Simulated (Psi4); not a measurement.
**C4H5N ((Z)-2-Butenenitrile): CCSD(T)/6-31G(d) (spherical functions)**

What is the vertical singlet–triplet gap of C4H5N ((Z)-2-Butenenitrile) at CCSD(T)/6-31G* (spherical functions)? 

Program for the calculation: Psi4 1.11.

1 further run of the same task is left out (set aside as unsound or not needed). Runs told in other sessions of the task aren't counted.

**1. Starting point**

The species is C4H5N (10 atoms), meant as a singlet with charge 0. As SMILES, `C/C=C\C#N`. The shape is that of a PBE0-D4/def2-TZVP optimisation.

Bond lengths: C1–C2 1.482 Å, C2–C3 1.335 Å, C3–C4 1.422 Å, C4–N5 1.153 Å, C1–H6 1.090 Å, C1–H7 1.094 Å, C1–H8 1.094 Å, C2–H9 1.087 Å, C3–H10 1.084 Å. Some angles: C1–C2–C3 125.9°, C2–C3–C4 122.8°, C3–C4–N5 179.4°, C1–C2–H9 117.0°, C3–C2–H9 117.1°, C2–C1–H6 112.1°, C2–C1–H7 110.3°, C2–C1–H8 110.3°, C2–C3–H10 121.1°, C4–C3–H10 116.1°.

**2. The energy at CCSD(T)/6-31G(d) (spherical functions)**

job.py

```python
import psi4

psi4.set_memory(2200000000)
psi4.set_num_threads(1)
psi4.set_output_file('output.dat', False)

m = psi4.geometry("""
C
C 1 1.482328
C 2 1.334918 1 125.92165
C 3 1.421792 2 122.78213 1 0.00115
N 4 1.152641 2 153.01274 3 179.9997
H 1 1.09025 2 112.09218 3 -0.03237
H 1 1.094379 6 108.75179 2 -122.20939
H 1 1.094379 6 108.75359 7 -115.57662
H 2 1.086628 3 117.07926 4 179.9989
H 3 1.083915 2 121.09438 9 -0.00034
symmetry c1
no_reorient
no_com
""")

options = {'puream': True, 'e_convergence': 1e-09, 'd_convergence': 1e-08, 'scf_type': 'pk', 'num_frozen_docc': 5}
psi4.set_options(options)

e, wfn = psi4.energy('ccsd(t)/6-31G*', return_wfn=True)
print('E =', round(e, 9))
```

On the command line:

```sh
python job.py
```

output.dat, shortened:

```text
[...]
  Running in c1 symmetry.
[...]
  Nuclear repulsion =  142.540547275758456
[...]
  Multiplicity = 1
[...]
  Nalpha       = 18
  Nbeta        = 18
[...]
    Number of basis functions: 80
[...]
   @RHF iter   1:  -208.69195914925174   -1.07156e+00   5.36563e-03 DIIS/ADIIS
[...]
   @RHF iter  14:  -208.80726056266570   -1.84741e-12   3.51557e-09 DIIS
[...]
    Orbital Energies [Eh]
    ---------------------
    Doubly Occupied:
       1A    -15.574541     2A    -11.282176     3A    -11.275285
       4A    -11.273537     5A    -11.241751     6A     -1.218338
       7A     -1.115703     8A     -0.985684     9A     -0.842354
      10A     -0.696203    11A     -0.668065    12A     -0.594541
      13A     -0.563948    14A     -0.554980    15A     -0.534506
      16A     -0.504875    17A     -0.459927    18A     -0.375750
[...]
  @RHF Final Energy:  -208.80726056266570
   => Energetics <=
    Nuclear Repulsion Energy =            142.5405472757584562
    One-Electron Energy =                -563.1712880180723459
    Two-Electron Energy =                 211.8234801796481861
    Total Energy =                       -208.8072605626657037
[...]
 Multipole Moments:
 ------------------------------------------------------------------------------------
     Multipole            Electronic (a.u.)      Nuclear  (a.u.)        Total (a.u.)
 ------------------------------------------------------------------------------------
 L = 1.  Multiply by 2.5417464519 to convert [e a0] to [Debye]
 Dipole X            :          0.0001314           -0.0001943           -0.0000629
 Dipole Y            :         -4.6054598            6.3737726            1.7683128
 Dipole Z            :          2.5394478           -2.3263557            0.2130921
 Magnitude           :                                                    1.7811060
[...]
      * MP2 total energy                      = -209.460119640026733
[...]
      * CCSD total energy                     = -209.496255104107149
[...]
      * CCSD(T) total energy                  = -209.523130617061810
```

The script printed:

```text
E = -209.523130617
```

It took 37 s on 1 thread of Intel Xeon Platinum 8375C at 2.90GHz (Ice Lake), shared host; peak memory 0.43 GiB.

**3. The triplet**

c4h5n.py

```python
import psi4

psi4.set_memory('2200 MB')
psi4.set_num_threads(1)
psi4.set_output_file('psi4.out', False)

geom = psi4.geometry("""
0 3
C     -0.874350    -0.903410     0.329390
C      0.499540    -0.370780     0.490720
C      1.000340     0.703190    -0.123930
C      0.245920     1.488860    -1.037750
N     -0.355550     2.133460    -1.780250
H     -1.464900    -0.309790    -0.368830
H     -0.841030    -1.937140    -0.028320
H     -1.388710    -0.925420     1.295110
H      1.158350    -0.903380     1.171210
H      2.020400     1.024390     0.052650
symmetry c1
""")

psi4.set_options({
    'basis': '6-31G*',
    'reference': 'uhf',
    'puream': True,
    'e_convergence': 1e-09,
    'd_convergence': 1e-08,
    'scf_type': 'pk',
    'num_frozen_docc': 5,
    'maxiter': 100,
})

energy_value, wavefunction = psi4.energy("ccsd(t)", molecule=geom, return_wfn=True)
print('E =', round(energy_value, 9))
```

On the command line:

```sh
python c4h5n.py
```

psi4.out, shortened:

```text
[...]
  Running in c1 symmetry.
[...]
  Nuclear repulsion =  142.540530378907960
[...]
  Multiplicity = 3
[...]
  Nalpha       = 19
  Nbeta        = 17
[...]
    Number of basis functions: 80
[...]
   @UHF iter   1:  -208.53795706871006   -9.17560e-01   5.36862e-03 ADIIS/DIIS
[...]
   @UHF iter  20:  -208.69837453225682   -3.78009e-12   6.68535e-09 DIIS
[...]
   @S^2 Observed:                2.155224903E+00
[...]
    Orbital Energies [Eh]
    ---------------------
    Alpha Occupied:
       1A    -15.591061     2A    -11.293549     3A    -11.266251
       4A    -11.246668     5A    -11.229799     6A     -1.248772
       7A     -1.156210     8A     -0.992920     9A     -0.859355
      10A     -0.709376    11A     -0.666434    12A     -0.628606
      13A     -0.580643    14A     -0.558576    15A     -0.556325
      16A     -0.529739    17A     -0.486671    18A     -0.483255
      19A     -0.267716
    Alpha Virtual:
      20A      0.188387    21A      0.258751    22A      0.261903
      23A      0.266760    24A      0.288017    25A      0.318469
[...]
  @UHF Final Energy:  -208.69837453225682
   => Energetics <=
    Nuclear Repulsion Energy =            142.5405303789079596
    One-Electron Energy =                -563.0425288222276095
    Two-Electron Energy =                 211.8036239110628003
    Total Energy =                       -208.6983745322568211
  UHF NO Occupations:
  HONO-2 :   17  A 1.9492745
  HONO-1 :   18  A 1.0000000
  HONO-0 :   19  A 1.0000000
  LUNO+0 :   20  A 0.0507255
  LUNO+1 :   21  A 0.0174727
[...]
 Multipole Moments:
 ------------------------------------------------------------------------------------
     Multipole            Electronic (a.u.)      Nuclear  (a.u.)        Total (a.u.)
 ------------------------------------------------------------------------------------
 L = 1.  Multiply by 2.5417464519 to convert [e a0] to [Debye]
 Dipole X            :          1.5100852           -0.8290765            0.6810086
 Dipole Y            :          4.5732108           -5.5089214           -0.9357106
 Dipole Z            :         -2.8749178            3.8731559            0.9982381
 Magnitude           :                                                    1.5283345
[...]
      * MP2 total energy                      = -209.290971994291993
[...]
      * CCSD total energy                     = -209.349508711987511
[...]
      * CCSD(T) total energy                     = -209.372536198035903
```

On the terminal:

```text
E = -209.372536198
```

Wall time 2.3 min (1 thread of Intel Xeon Platinum 8375C at 2.90GHz (Ice Lake), shared host); peak memory 0.47 GiB.

**4. Summary of results**

At CCSD(T)/6-31G* (spherical functions), 5 core orbitals frozen:

| quantity | value |
| --- | --- |
| singlet: total energy | -209.52313 Eh |
| singlet: HOMO energy (Hartree–Fock orbitals) | -10.22 eV |
| singlet: LUMO energy (Hartree–Fock orbitals) | 2.94 eV |
| singlet: HOMO–LUMO gap (Hartree–Fock orbitals) | 13.16 eV |
| singlet: correlation energy (5 core orbitals frozen) | -715.9 mEh |
| singlet: (T) correction | -26.88 mEh |
| singlet: T1 diagnostic | 0.013 |
| triplet: total energy | -209.37254 Eh |
| triplet: HOMO energy (Hartree–Fock orbitals) (highest over α and β) | -7.28 eV |
| triplet: LUMO energy (Hartree–Fock orbitals) (lowest over α and β) | 0.32 eV |
| triplet: correlation energy (5 core orbitals frozen) | -674.2 mEh |
| triplet: (T) correction | -23.03 mEh |
| triplet: ⟨S²⟩ of the reference determinant | 2.155 |
| triplet: T1 diagnostic | 0.038 |
| vertical energy of the triplet above the singlet | 4.098 eV |

At this shape the triplet lies 4.10 eV (395 kJ/mol) above the singlet. The triples (singlet) make up 3.8 % of the correlation energy. ⟨S²⟩ (triplet) is 2.16 where a pure triplet has 2.00: the reference is spin-contaminated. The triples (triplet) make up 3.4 % of the correlation energy.
